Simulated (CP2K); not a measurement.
**AM1 run of BSiH5S (SMILES [SiH3]BS)**

What is the vertical electron affinity of BSiH5S at AM1? 

Program for the calculation: CP2K 2026.2.

3 further runs of the same task are left out: 2 that didn't finish, 1 set aside as unsound or not needed.

## (1) The structure to begin with

BSiH5S: 8 atoms, total charge 0, spin state singlet. As SMILES, `[SiH3]BS`. The shape is that of a GFN2-xTB optimisation. This is one conformer, not always the lowest.

Bond lengths: Si1–B2 1.968 Å, B2–S3 1.760 Å, Si1–H4 1.473 Å, Si1–H5 1.473 Å, Si1–H6 1.466 Å, B2–H7 1.172 Å, S3–H8 1.336 Å. Angles: Si1–B2–S3 122.6°, Si1–B2–H7 124.6°, S3–B2–H7 112.8°, B2–Si1–H4 111.9°, B2–Si1–H5 111.7°, B2–Si1–H6 114.8°, B2–S3–H8 100.8°, H4–Si1–H5 104.8°, H4–Si1–H6 106.3°, H5–Si1–H6 106.6°.

## (2) Energy and gradient at AM1

molecule.pdb reads:

```
HETATM    1 Si   MOL A   1      -0.498   0.734  -0.542  1.00  0.00          SI
HETATM    2 B    MOL A   1       0.356  -0.149   0.995  1.00  0.00           B
HETATM    3 S    MOL A   1       1.071  -1.754   0.890  1.00  0.00           S
HETATM    4 H    MOL A   1      -1.511  -0.126  -1.178  1.00  0.00           H
HETATM    5 H    MOL A   1       0.472   1.026  -1.612  1.00  0.00           H
HETATM    6 H    MOL A   1      -1.170   1.999  -0.228  1.00  0.00           H
HETATM    7 H    MOL A   1       0.452   0.322   2.064  1.00  0.00           H
HETATM    8 H    MOL A   1       0.828  -2.052  -0.389  1.00  0.00           H
END
```

job.inp reads:

```
&GLOBAL
  PROJECT job
  RUN_TYPE ENERGY_FORCE
  PRINT_LEVEL MEDIUM
&END GLOBAL

&FORCE_EVAL
  METHOD QUICKSTEP
  &DFT
    &QS
      METHOD AM1
      EPS_DEFAULT 1.0E-10
      &SE
        &COULOMB
          CUTOFF [angstrom] 50
          RC_RANGE [angstrom] 0
        &END COULOMB
        &EXCHANGE
          CUTOFF [angstrom] 50
          RC_RANGE [angstrom] 0
        &END EXCHANGE
      &END SE
    &END QS
    &POISSON
      PERIODIC NONE
      POISSON_SOLVER ANALYTIC
    &END POISSON
    &SCF
      SCF_GUESS ATOMIC
      EPS_SCF 1.0E-06
      MAX_SCF 80
      &DIAGONALIZATION
        ALGORITHM STANDARD
      &END DIAGONALIZATION
      &MIXING
        METHOD DIRECT_P_MIXING
        ALPHA 0.4
      &END MIXING
    &END SCF
    &PRINT
      &MOMENTS
        PERIODIC F
        REFERENCE COM
        MAX_MOMENT 1
      &END MOMENTS
      &MO ON
        ENERGIES T
        OCCUPATION_NUMBERS T
        NDIGITS 6
        &EACH
          QS_SCF 0
        &END EACH
        ADD_LAST NUMERIC
      &END MO
      &HIRSHFELD OFF
      &END HIRSHFELD
    &END PRINT
  &END DFT
  ! structure
  &SUBSYS
    ! vacuum box
    &CELL
      ABC 12.6 14.1 13.7
      PERIODIC NONE
    &END CELL
    &TOPOLOGY
      COORD_FILE_NAME molecule.pdb
      COORD_FILE_FORMAT PDB
      CONN_FILE_FORMAT OFF
      &CENTER_COORDINATES
      &END CENTER_COORDINATES
    &END TOPOLOGY
  &END SUBSYS
  &PRINT
    &FORCES ON
    &END FORCES
  &END PRINT
&END FORCE_EVAL
```

Started as:

```sh
$ OMP_NUM_THREADS=1 cp2k.psmp job.inp > job.out
```

The program printed:

```text
CP2K| version string:                                       CP2K version 2026.2
[...]
 GLOBAL| Method name                                                        CP2K
[...]
 GLOBAL| Run type                                                   ENERGY_FORCE
[...]
                             - Atoms:                                          8
[...]
                             - Spherical basis functions:                     17
[...]
 Number of electrons:                                                         18
[...]
     1 P_Mix/Diag. 0.40E+00    0.0     0.87299416       -11.8716554011 -1.19E+01
[...]
    18 DIIS/Diag.  0.69E-07    0.0     0.00000030       -15.2921600870 -2.79E-12
  *** SCF run converged in    18 steps ***
  Core-core repulsion energy [eV]:                            696.96846101722031
  Core Hamiltonian energy [eV]:                              -611.13991629844895
  Two-electron integral energy [eV]:                        -1003.89876568482134
  Electronic energy [eV]:                                   -1113.08929914085957
  Total energy [eV]:                                         -416.12083812363926
  Atomic reference energy [eV]:                               416.19423655889216
  Heat of formation [kcal/mol]:                                 1.69260826104051
[...]
 SE_DIPOLE| Moment [Debye]          0.41763282      -0.24808833       1.07581081
 SE_DIPOLE| Derivative [a.u.]       0.00000000       0.00000000       0.00000000
 ENERGY| Total FORCE_EVAL ( QS ) energy [hartree]            -15.292160087013755
 FORCES| Atomic forces [hartree/bohr]
 FORCES|   Atom     x               y               z               |f|
 FORCES|      1  1.12926972E-02 -1.28884333E-02  1.78895027E-02   2.47723844E-02
 FORCES|      2 -6.70874954E-03 -1.14377377E-02 -4.18901104E-02   4.39387132E-02
 FORCES|      3 -9.66863622E-03  2.01348151E-02 -6.63637388E-04   2.23457764E-02
 FORCES|      4  1.72098791E-03 -7.21910421E-04  3.47496150E-03   3.94440255E-03
 FORCES|      5  9.39450701E-04 -1.04486750E-03  3.83772646E-03   4.08686434E-03
 FORCES|      6  1.26222962E-03 -7.49089853E-04  3.06375796E-03   3.39720063E-03
 FORCES|      7  8.09049128E-04  5.01318790E-03  1.05630324E-02   1.17202503E-02
 FORCES|      8  3.52971210E-04  1.69403575E-03  3.72476679E-03   4.10709550E-03
 FORCES| Sum     2.01227923E-16  2.63677968E-16 -1.24900090E-16
 FORCES| Total atomic force                                       3.54427398E-16
[...]
```

Run time: 0.86 s. Hardware: 1 thread of Intel Xeon 6975P-C (Granite Rapids), shared host; peak memory 0.19 GiB.

## (3) The doublet anion, same level

molecule.pdb is that of step 2.

mol.inp reads:

```
&global
   project_name mol
   run_type ENERGY_FORCE
   print_level MEDIUM
&end global

&force_eval
   method QUICKSTEP
   &dft
      charge -1
      multiplicity 2
      spin_polarized T
      &qs
         method AM1
         eps_default 1.0E-10
         &se
            &coulomb
               cutoff [angstrom] 50
               rc_range [angstrom] 0
            &end coulomb
            &exchange
               cutoff [angstrom] 50
               rc_range [angstrom] 0
            &end exchange
         &end se
      &end qs
      &poisson
         periodic NONE
         poisson_solver ANALYTIC
      &end poisson
      &scf
         scf_guess ATOMIC
         eps_scf 1.0E-06
         max_scf 100
         added_mos 2
         &diagonalization
            algorithm STANDARD
         &end diagonalization
         &mixing
            method DIRECT_P_MIXING
            alpha 0.4
         &end mixing
      &end scf
      &print
         &moments
            periodic F
            reference COM
            max_moment 1
         &end moments
         &mo ON
            energies T
            occupation_numbers T
            ndigits 6
            &each
               qs_scf 0
            &end each
            add_last NUMERIC
         &end mo
         &hirshfeld OFF
         &end hirshfeld
      &end print
   &end dft
   &subsys
      &cell
         abc [angstrom] 12.6 14.1 13.7
         periodic NONE
      &end cell
      &topology
         coord_file_name molecule.pdb
         coord_file_format PDB
         conn_file_format OFF
         &center_coordinates
         &end center_coordinates
      &end topology
   &end subsys
   &print
      &forces ON
      &end forces
   &end print
&end force_eval
```

Started as:

```sh
$ OMP_NUM_THREADS=1 cp2k.psmp -i mol.inp -o mol.out
```

The program printed:

```text
CP2K| version string:                                       CP2K version 2026.2
[...]
 GLOBAL| Method name                                                        CP2K
[...]
 GLOBAL| Run type                                                   ENERGY_FORCE
[...]
                             - Atoms:                                          8
[...]
                             - Spherical basis functions:                     17
[...]
 Number of electrons:                                                         10
[...]
     1 P_Mix/Diag. 0.40E+00    0.0     0.43608141       -12.0122372325 -1.20E+01
[...]
    36 DIIS/Diag.  0.30E-06    0.0     0.00000078       -15.2996595249 -2.89E-12
  *** SCF run converged in    36 steps ***
  Core-core repulsion energy [eV]:                            696.96846101722031
  Core Hamiltonian energy [eV]:                              -639.24213430620682
  Two-electron integral energy [eV]:                         -948.10246983801198
  Electronic energy [eV]:                                   -1113.29336922521270
  Total energy [eV]:                                         -416.32490820799251
  Atomic reference energy [eV]:                               416.19423655889216
  Heat of formation [kcal/mol]:                                -3.01336005310015
[...]
 SE_DIPOLE| Moment [Debye]          0.06958708       0.72562304       1.47923100
 SE_DIPOLE| Derivative [a.u.]       0.00000000       0.00000000       0.00000000
 ENERGY| Total FORCE_EVAL ( QS ) energy [hartree]            -15.299659524951647
 FORCES| Atomic forces [hartree/bohr]
 FORCES|   Atom     x               y               z               |f|
 FORCES|      1  9.83309658E-04 -4.66551562E-04  1.28463179E-03   1.68370042E-03
 FORCES|      2 -1.00382223E-02  5.40189395E-04 -3.29270155E-02   3.44274027E-02
 FORCES|      3  6.57189445E-03 -1.57354391E-02 -2.55573692E-03   1.72431329E-02
 FORCES|      4  4.68615696E-04 -9.18977816E-04  2.72112092E-03   2.91008934E-03
 FORCES|      5  1.25425731E-03 -1.92022899E-04  2.51419999E-03   2.81624498E-03
 FORCES|      6 -1.00034660E-03  1.98690136E-03  2.42303198E-04   2.23767316E-03
 FORCES|      7  1.78210461E-03  1.13062943E-02  2.34155958E-02   2.60633520E-02
 FORCES|      8 -2.16128290E-05  3.47960629E-03  5.30490065E-03   6.34429649E-03
 FORCES| Sum    -1.38777878E-17  1.38777878E-16  1.97758476E-16
 FORCES| Total atomic force                                       2.41992370E-16
[...]
```

It took 0.92 s on 1 thread of Intel Xeon 6975P-C (Granite Rapids), shared host; peak memory 0.19 GiB.

## (4) Results

Level: AM1.

| quantity | value |
| --- | --- |
| singlet BSiH5S: total energy | -15.29216 Eh |
| singlet BSiH5S: dipole moment | 1.18 D |
| singlet BSiH5S: HOMO energy | -10.40 eV |
| singlet BSiH5S: heat of formation at this unrelaxed shape | 1.7 kcal/mol |
| singlet BSiH5S: largest force on an atom | 2.259 eV/Å |
| doublet anion: total energy | -15.29966 Eh |
| doublet anion: HOMO energy (highest over α and β) | -0.64 eV |
| doublet anion: LUMO energy (lowest over α and β) | 6.29 eV |
| doublet anion: heat of formation at this unrelaxed shape | -3.0 kcal/mol |
| doublet anion: largest force on an atom | 1.770 eV/Å |
| vertical electron affinity (to the doublet anion) | 0.204 eV |

In words: At fixed nuclei the extra electron is bound by 0.20 eV (19.7 kJ/mol). The largest force (singlet BSiH5S) is 2.26 eV/Å: the shape isn't a stationary point for this species at this level. A minimal valence basis can't be trusted even for the sign of an electron affinity.
